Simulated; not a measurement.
(1) Predict a relaxed structure of C₆, charge 0, singlet, at PBE0-D4/def2-SVP.

Answers

(1) 
```xyz
6

C     1.0201    1.0042   -0.3568
C     0.2483    0.1776   -1.0493
C    -0.7556   -0.7438    0.2643
C    -0.3353   -0.2398    1.4165
C    -0.6848   -0.7645   -1.0598
C     0.5073    0.5662    0.7850
```
Point group D3h (tolerance 0.1 Å). This is one stationary point.

The structure comes from a short search, and lower isomers may exist.

Run time: a run of the PBE0-D4/def2-SVP relaxation behind this (6 atoms in its input) took 24 s (wall time) on 2 threads of Arm Neoverse V1. The host was shared, so the time is rough. The program was a development build.
